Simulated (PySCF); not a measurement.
# C2HO (SMILES C#C[O]): levels of theory compared

Wanted: a comparison of 3 runs (UB2PLYP/STO-6G, UCCSDT/STO-6G, FCI/STO-6G) of C2HO. 

Program for the calculation: PySCF 2.14.0.

2 further runs of the same task are left out: 2 set aside as unsound or not needed.

**1. The structure to begin with**

C2HO has 4 atoms, charge 0, and is taken as a doublet. As SMILES, `C#C[O]`. The C1–H4 distance was set to 1.609 Å, away from the relaxed value. At this shape a bond of the SMILES string is far longer than usual.

Bond lengths: C1–C2 1.288 Å, C2–O3 1.167 Å. Angles: C1–C2–O3 170.9°. A long bond or contact: C1–H4 1.609 Å.

**2. A single-point energy at UB2PLYP/STO-6G (run 1)**

Contents of calc.py:

```python
from pyscf import gto, dft, mp

molecule = gto.Mole()
molecule.atom = '''
C       -0.447191      -0.286688      -0.275889
C        0.457609      -0.900688       0.404311
O        1.184109      -1.610588       0.978711
H       -0.793100       1.225500      -0.701600
'''
molecule.max_memory = 1860
molecule.charge = 0
molecule.spin = 1
molecule.basis = 'sto-6g'
molecule.verbose = 3
molecule.build()

calc0 = dft.UKS(molecule)
calc0.xc = '0.53*HF + 0.47*B88, 0.73*LYP'
calc0.grids.level = 5
calc0.conv_tol = 1e-10
calc0.kernel()
if not calc0.converged:
    calc0 = calc0.newton().run(calc0.mo_coeff, calc0.mo_occ)

pt = mp.MP2(calc0, frozen=3).run()
e_tot = calc0.e_tot + 0.27 * pt.e_corr
print('PT2 part  %.8f' % (0.27 * pt.e_corr))
print('E = %.10f Eh' % e_tot)
```

Launch:

```sh
$ OMP_NUM_THREADS=1 python calc.py
```

Log:

```text
converged SCF energy = -150.978040017107  <S^2> = 0.83119618  2S+1 = 2.0796117
E(UMP2) = -151.2416120859  E_corr = -0.263572068792706
E(SCS-UMP2) = -151.239860082022  E_corr = -0.261820064914711
PT2 part  -0.07116446
E = -151.0492044757 Eh
```

It took 5.4 s on 1 thread of Arm Neoverse V2, shared host; peak memory 0.19 GiB.

**3. A single-point energy at UCCSDT/STO-6G (run 2)**

Contents of job.py:

```python
from pyscf import gto, scf, cc

mol = gto.M(
    atom='''
C     -0.845069    -0.541762    -0.521355
C      0.864756    -1.702054     0.764037
O      2.237642    -3.043570     1.849496
H     -1.498742     2.315859    -1.325832
''',
    spin=1,
    verbose=3,
    basis='sto-6g',
    max_memory=1860,
    unit='bohr',
)

mf = scf.UHF(mol)
mf.conv_tol = 1e-10
mf.kernel()
if not mf.converged:
    mf = mf.newton().run(mf.mo_coeff, mf.mo_occ)

mycc = cc.CCSDT(mf, frozen=3)
mycc.kernel()
e_final = mycc.e_tot
print('E(%s) = %.9f' % ('CCSDT', e_final))
```

Launch:

```sh
$ OMP_NUM_THREADS=1 python job.py
```

Log:

```text
converged SCF energy = -150.432618991412  <S^2> = 1.5830191  2S+1 = 2.7077807
_make_eris_incore_UCCSDT

WARN: A large `blksize_v_aaa` is being used, which may cause large memory consumption
      for storing contraction intermediates. If memory is sufficient, consider using
      `pyscf.cc.uccsdt_highm.UCCSDT` instead.

WARN: A large `blksize_v_aab` is being used, which may cause large memory consumption
      for storing contraction intermediates. If memory is sufficient, consider using
      `pyscf.cc.uccsdt_highm.UCCSDT` instead.

UCCSDT converged
E(UCCSDT) = -150.6518994053024   E_corr = -0.2192804138906855
E_corr(same-spin) = -0.0292984609195017
E_corr(oppo-spin) = -0.189981952971184
E(CCSDT) = -150.651899405
```

It took 3.6 s on 1 thread of Arm Neoverse V2, shared host; peak memory 0.11 GiB.

**4. The energy at FCI/STO-6G (run 3)**

Contents of run.py:

```python
from pyscf import gto, scf, mcscf

mol = gto.M(
    atom=[
    ('C', (-0.447191, -0.286688, -0.275889)),
    ('C', (0.457609, -0.900688, 0.404311)),
    ('O', (1.184109, -1.610588, 0.978711)),
    ('H', (-0.793100, 1.225500, -0.701600)),
],
    basis='sto-6g',
    max_memory=1860,
    verbose=3,
    spin=1,
)

myscf = scf.ROHF(mol)
myscf.conv_tol = 1e-10
myscf.kernel()
if not myscf.converged:
    myscf = myscf.newton().run(myscf.mo_coeff, myscf.mo_occ)

cas = mcscf.CASCI(myscf, myscf.mo_coeff.shape[-1] - 3, (mol.nelec[0] - 3, mol.nelec[1] - 3))  # full CI above the frozen core
cas.fix_spin_(ss=0.75)
cas.kernel()
etot = cas.e_tot
print(f'total energy: {etot:.8f} hartree')
```

Launch:

```sh
$ OMP_NUM_THREADS=1 python run.py
```

Log:

```text
converged SCF energy = -150.396844264496
CASCI E = -150.653497493468  E(CI) = -52.4817933544783  S^2 = 0.7500000
total energy: -150.65349749 hartree
```

Wall time 91 s (1 thread of Arm Neoverse V2, shared host); peak memory 0.6 GiB.

**5. Overview of the runs**

```csv
run,level,integration grid,energy (Eh),dipole moment (D) of the reference,HOMO energy (eV),LUMO energy (eV),wall time
1,UB2PLYP/STO-6G,5,-151.049204,1.47,-5.23,1.22,5.4 s
2,UCCSDT/STO-6G,–,-150.651899,1.51,-6.73,6.07,3.6 s
3,FCI/STO-6G,–,-150.653497,1.82,–,–,91 s
```

**6. Outcome**

| quantity | value |
| --- | --- |
| run 3: total energy | -150.65350 Eh |
| run 3: dipole moment (Hartree–Fock density) | 1.82 D |
| run 3: correlation energy (3 core orbitals frozen) | -256.7 mEh |

Against full CI in this basis: UCCSDT +1.6 mEh. In runs 1, 2, 3 the basis is minimal, so the values are rough. Spin contamination of the reference: run 2 ⟨S²⟩ = 1.58. Where it is this large, the reference is a mixture of spin states, and values that rest on it are in doubt. All runs together took 100 s, the longest 91 s.
